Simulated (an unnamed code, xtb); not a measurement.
Isomers of C3H4ClF in order of energy

14 gas-phase structures of C3H4ClF, found in a search over its isomers (lower ones may exist). Each was relaxed with GFN2-xTB; where two conformers were screened, the lower at r2SCAN-D4/def2-SVP is listed:

A. `F[C@H]1C[C@@H]1Cl`, a singlet
B. `C=C(Cl)CF`, a singlet
C. `C/C(F)=C/Cl`, a singlet
D. `C/C(Cl)=C\F`, a singlet
E. `FC1(Cl)CC1`, a singlet
F. `FC/C=C/Cl`, a singlet
G. `C/C=C(\F)Cl`, a singlet
H. `F/C=C/CCl`, a singlet
I. `C/C(F)=C\Cl`, a singlet
J. `F/C=C\CCl`, a singlet
K. `FC/C=C\Cl`, a singlet
L. `C/C(Cl)=C/F`, a singlet
M. `C=C(F)CCl`, a singlet
N. `C/C=C(/F)Cl`, a singlet

**Question.** Estimate their order in r2SCAN-D4/def2-SVP energy at these geometries, lowest first.

**Answer.** Calculated order at r2SCAN-D4/def2-SVP: I (0.000), C (0.005), G (0.038), N (0.041), D (0.077), L (0.100), M (0.134), J (0.196), B (0.203), H (0.233), F (0.281), K (0.313), E (0.389), A (0.500) eV. Less than 1 kcal/mol parts I and C; C and G; G and N; N and D; D and L; L and M; J and B; B and H; F and K, so the order within those pairs means little.

Energies above the lowest of each column, in eV; the last columns are at BLYP-D3(BJ)/def2-SVP geometries and were run for some of them only (a dash: not run or not comparable):

```tsv
structure	GFN2-xTB	HF/STO-3G	r2SCAN-D4/def2-SVP	BLYP-D3(BJ)/def2-SVP	CCSD(T)/def2-SVP + ΔMP2/def2-TZVPP
I	0.000	0.044	0.000	0.000	0.010
C	0.080	0.016	0.005	0.025	0.000
G	0.048	0.000	0.038	0.045	0.078
N	0.023	0.017	0.041	0.032	0.081
D	0.003	0.081	0.077	0.069	–
L	0.064	0.077	0.100	0.097	–
M	0.264	0.210	0.134	–	–
J	0.277	0.141	0.196	–	–
B	0.165	0.392	0.203	–	–
H	0.269	0.147	0.233	–	–
F	0.196	0.423	0.281	–	–
K	0.207	0.446	0.313	–	–
E	0.130	0.068	0.389	–	–
A	0.163	0.193	0.500	–	–
```

CCSD(T)/def2-SVP + ΔMP2/def2-TZVPP puts C lowest of those it was run on, with I within 1 kcal/mol; HF/STO-3G picks G. CCSD(T)/def2-SVP + ΔMP2/def2-TZVPP orders those it was run on as C (0.000), I (0.010), G (0.078), N (0.081) eV. Less than 1 kcal/mol parts C and I; G and N, so the order within those pairs means little. Flexible structures stand in one conformer each, not always the lowest. Frequencies (BLYP-D3(BJ)/def2-SVP) were run for C, G, I, N alone. ΔMP2 is the change of the MP2 energy from the smaller to the larger basis.

Over these structures GFN2-xTB departs from r2SCAN-D4/def2-SVP by 0.091 eV on average once a common shift is removed. The r2SCAN-D4/def2-SVP energy: about 1.5 s on a shared host (unnamed code, xtb 6.7.1).

Hardware for the timed runs behind this: 2 threads of Arm Neoverse V2. The machines were shared, and the unnamed code was a development build.
